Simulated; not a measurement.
A nudged elastic band was laid between two geometries of ClH$_{3}$SSi (6 atoms, charge 0, multiplicity 1).

Method: RKS PBE0-D4/def2-SVP.

* movable images: 5
* climbing image: yes
* spring: 5.0 eV/Å²
* optimiser: quadratic models (default)
* start path: IDPP
* force threshold: 0.05 eV/Å
* iteration limit: 60
* end points: relaxed

First end point:

```xyz
6
Properties=species:S:1:pos:R:3
S -1.235 -1.174 -0.155
Si 0.422 0.097 0.276
Cl -0.135 2.072 0.539
H -1.457 -0.651 -1.382
H 1.419 0.075 -0.827
H 0.987 -0.419 1.549
```

Last end point:

```xyz
6
Properties=species:S:1:pos:R:3
S -0.961 -1.015 -0.986
Si 0.490 0.136 0.070
Cl -0.022 2.136 0.200
H -1.905 -0.909 -0.025
H 1.740 0.009 -0.721
H 0.658 -0.357 1.462
```

(1) What changes between the two ends?

(2) What energy profile does the band end with?

(3) What is the geometry of the highest image?

(4) What are the harmonic wavenumbers there?

The band took 5 iterations and roughly 70 core-seconds.

Results:

(1) No bond is made or broken. The dihedral H4–S1–Si2–Cl3 goes from 69 to -69°. The two ends are copies of one structure, up to a mirror image or an exchange of like atoms.

(2) The forces met the threshold. The highest image is number 3 of 0 to 6, 2.1 kcal/mol above the ends, which have the same energy within 2 meV. A vibrational analysis at the climbing image gives one clearly imaginary mode, 242i cm⁻¹: a first-order saddle point.

```json
{"image": "0", "path coordinate (Å)": "0.00", "energy (kcal/mol)": "0.0", "dihedral H4–S1–Si2–Cl3 (°)": "69"}
{"image": "1", "path coordinate (Å)": "0.39", "energy (kcal/mol)": "0.4", "dihedral H4–S1–Si2–Cl3 (°)": "48"}
{"image": "2", "path coordinate (Å)": "0.77", "energy (kcal/mol)": "1.5", "dihedral H4–S1–Si2–Cl3 (°)": "25"}
{"image": "3", "path coordinate (Å)": "1.16", "energy (kcal/mol)": "2.1", "dihedral H4–S1–Si2–Cl3 (°)": "0"}
{"image": "4", "path coordinate (Å)": "1.55", "energy (kcal/mol)": "1.5", "dihedral H4–S1–Si2–Cl3 (°)": "-25"}
{"image": "5", "path coordinate (Å)": "1.94", "energy (kcal/mol)": "0.4", "dihedral H4–S1–Si2–Cl3 (°)": "-48"}
{"image": "6", "path coordinate (Å)": "2.33", "energy (kcal/mol)": "0.0", "dihedral H4–S1–Si2–Cl3 (°)": "-69"}
```

(3) 
```xyz
6
Properties=species:S:1:pos:R:3:forces:R:3
S -0.990 -1.323 -0.543 0.02 -0.01 0.01
Si 0.502 0.022 0.217 0.00 -0.01 0.00
Cl -0.213 1.959 0.084 0.00 0.00 0.00
H -1.848 -0.320 -0.820 -0.01 0.02 0.00
H 1.752 -0.069 -0.584 0.00 0.00 0.01
H 0.797 -0.268 1.646 0.00 0.00 -0.01
```

(4) 242i, 181, 503, 565, 591, 675, 706, 892, 971, 2256, 2261, 2732 cm⁻¹.

Time of the run: 67 s on 1 thread of Intel(R) Xeon(R) Processor @ 2.70GHz, with other jobs on the host, peak memory 0.15 GiB.
